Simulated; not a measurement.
The input, for the program:

```yaml
crystal:
  periodic: [false, false, false]
  atoms:
    - {symbol: B, position_ang: [0.000000, -0.179775, 0.786527]}
    - {symbol: N, position_ang: [0.000000, 0.067403, -0.564987]}
    - {symbol: H, position_ang: [0.000000, 0.657847, 1.639246]}
    - {symbol: H, position_ang: [0.000000, 0.995722, -0.965199]}
    - {symbol: H, position_ang: [0.000000, -0.661987, -1.258945]}
basis:
  gaussian: {orbitals: cc-pVDZ, fitting: {mean_field: def2-universal-jkfit}}
magnetization: {spin_polarized: false, initial_magnetization: 1}
correlation: {method: ccsd, electrons: outside_noble_gas}
scf: {lower_state_search: light}
```

```sh
$ dft run in.yaml --threads 1 --pin off --events-out ev --progress --plain --max-ram 2393MiB
```

Log:

```
206 factors; integrals over basis functions are off by at most 2.6e-1 eV
mean field evaluation 1: about -2198.2589 eV, gradient 2.6e1 eV
mean field evaluation 2: about -2199.8511 eV, gradient 1.3e1 eV
mean field evaluation 4: about -2200.2653 eV, gradient 4.2e-1 eV
mean field evaluation 8: about -2198.2594 eV, gradient 2.6e1 eV
mean field evaluation 16: about -2196.6440 eV, gradient 6.6e-1 eV
mean field -2200.26624814 eV, -80.8582932253 hartree, gradient 1.7e-6 eV, S^2 0.750000; 0 other end points of the search recorded, 0 dependent functions left out
mean field evaluation 32: about -2200.2231 eV, gradient 2.3e0 eV
2 core orbitals not correlated: weight in the atoms' cores, before any rotation towards them, 1.000 or more for the frozen orbitals, at most 0.000 for the correlated occupied ones
reference -2200.26624814 eV, -80.8582932253 hartree; 6, 5 occupied and 35, 36 virtual orbitals, 206 factors
second order -6.49804372 eV of doubles, -0.02173426 eV of singles
cycle   1  -6.93124920 eV  change   -4.1e-1 eV  update   6.2e-2
cycle   2  -7.14094565 eV  change   -2.1e-1 eV  update   2.1e-2
cycle   3  -7.18639329 eV  change   -4.5e-2 eV  update   1.1e-2
cycle   4  -7.18256997 eV  change    3.8e-3 eV  update   4.1e-3
cycle   5  -7.18267004 eV  change   -1.0e-4 eV  update   1.4e-3
cycle   6  -7.18249645 eV  change    1.7e-4 eV  update   4.6e-4
cycle   7  -7.18255098 eV  change   -5.5e-5 eV  update   1.6e-4
cycle   8  -7.18258007 eV  change   -2.9e-5 eV  update   5.8e-5
cycle   9  -7.18258331 eV  change   -3.2e-6 eV  update   2.3e-5
cycle  10  -7.18259129 eV  change   -8.0e-6 eV  update   8.9e-6
Total energy: -2207.44883944 eV, -81.1222485868 hartree
```

Ran on 1 thread of Arm Neoverse V1, shared host: 0.57 s wall, 0.2 GiB peak host memory.
